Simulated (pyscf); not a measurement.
H₃C–Al(CH₃)–NH₂ (SMILES [CH3][Al]([CH3])[NH2]) + NH₃ (SMILES N) → CH₄ (SMILES C) + H₃C–Al(NH₂)–NH₂ (SMILES [CH3][Al]([NH2])[NH2]) (four-centre exchange; singlet surface; Al–C, H–N broken, C–H, Al–N formed). PySCF, gas phase, ωB97X-D3(BJ)/def2-SVP geometries. Energies in kJ/mol from the separated reactants.

| level | barrier | reaction energy |
|---|---|---|
| ωB97X-D3(BJ)/def2-TZVP | [?] | -91.6 |
| PBE/def2-TZVP | 33.5 | -86.0 |
| B3LYP-D3(BJ)/def2-TZVP | 42.7 | -94.7 |
| M06-2X/def2-TZVP | 37.1 | -98.0 |
| ωB97M-D3(BJ)/def2-TZVP | [?] | [?] |
| HF/def2-TZVP | 107.6 | -103.7 |

Question: Fill in the missing entries.

Answer: 
- ωB97X-D3(BJ)/def2-TZVP, barrier: 39.7
- ωB97M-D3(BJ)/def2-TZVP, barrier: 44.5
- ωB97M-D3(BJ)/def2-TZVP, reaction energy: -91.7

The functionals in the table span 11.0 kJ/mol in this barrier, from PBE to ωB97M-D3(BJ)/def2-TZVP. On the reactant side the descent ends in an adduct with a Al–N contact, 99.4 kJ/mol under the separated species and 139.1 kJ/mol under the saddle at ωB97X-D3(BJ)/def2-TZVP. What is counted as formed (Al–N) is already present as a longer contact in the reactant adduct; forming that adduct is a step of its own. At the saddle there is also a short Al–H contact that neither side keeps. This is the saddle that the search found; another between the same sides may lie lower.
